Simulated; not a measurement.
Compare A (`FC1C=CC1`) with its isomer B (`C#CC(C)F`).

Calculated with an electronic-structure code (gas phase, PBE0-D4/def2-TZVP geometries, no zero-point term in ΔE). CBS: MP2 limit from def2 TZ/QZ plus the TZ coupled-cluster correction, frozen cores. DFT in def2-TZVPP. B3LYP here is the variant with VWN-RPA as its local correlation; programs differ in this.

A:

```xyz
10

F     0.440   -0.693   -1.912
C    -0.257   -0.516   -0.735
C    -0.619    0.894   -0.370
C     0.033    0.834    0.793
C     0.600   -0.545    0.557
H    -1.090   -1.226   -0.741
H    -1.238    1.638   -0.855
H     0.105    1.509    1.638
H     1.669   -0.571    0.338
H     0.359   -1.323    1.287
```

B:

```xyz
10

C    -1.629   -1.468   -0.663
C    -0.739   -0.896   -0.098
C     0.357   -0.194    0.557
C     0.733    1.089   -0.150
F     0.001    0.100    1.867
H    -2.424   -1.976   -1.156
H     1.222   -0.865    0.615
H     1.549    1.576    0.386
H     1.055    0.873   -1.170
H    -0.125    1.761   -0.188
```

Q: Which is lower in electronic energy at CCSD(T)/CBS, and by how much? (Estimate.)

A: the program gave: A, by 22.6 kJ/mol.

Q: Give E(B) − E(A) in kJ/mol with MP2/def2-TZVPP, HF/def2-TZVPP, CCSD(T)/def2-TZVPP, B3LYP, ωB97M-V, CCSD(T)/def2-SVP, B2PLYP. (Best estimate.)

A: the program gave: MP2/def2-TZVPP 17.4, HF/def2-TZVPP 10.2, CCSD(T)/def2-TZVPP 21.6, B3LYP 16.2, ωB97M-V 28.8, CCSD(T)/def2-SVP 24.2, B2PLYP 13.9. None reverses the order clearly.

Q: Does the order hold for the free energy at 298.15 K (harmonic terms from PBE0-D4)? (Best estimate.)

A: The calculation gave: Yes: G(B) − G(A) = +13.6 kJ/mol.

Largest T1 diagnostic: 0.011.

From r2SCAN to r2SCAN0 (25 % exact exchange), in def2-TZVPP and without D4, E(B) − E(A) moves by +6.7 kJ/mol. In def2-TZVPP, CCSD(T) changes the Hartree–Fock value by +11.4 kJ/mol (the triples alone add +0.8 kJ/mol) and MP2 changes it by +7.2 kJ/mol.

Wall times of runs on species here (10 atoms): PBE0-D4/def2-TZVPP single point (2 runs), 3.7 to 3.9 s each; CCSD(T)/def2-SVP single point (2 runs), 6.5 to 7.5 s each; B97M-V/def2-TZVPP single point (2 runs), 11 to 14 s each; PBE0-D4/def2-TZVP relaxation (2 runs), 40 to 47 s each; CCSD(T)/def2-TZVPP single point (2 runs), 1.9 to 3.2 min each; PBE0-D4/def2-TZVP vibrational analysis (2 runs), 3.2 to 3.6 min each. They ran on 2 threads of Arm Neoverse V1 (where recorded). Some hosts were shared with other jobs. The program was a development build.
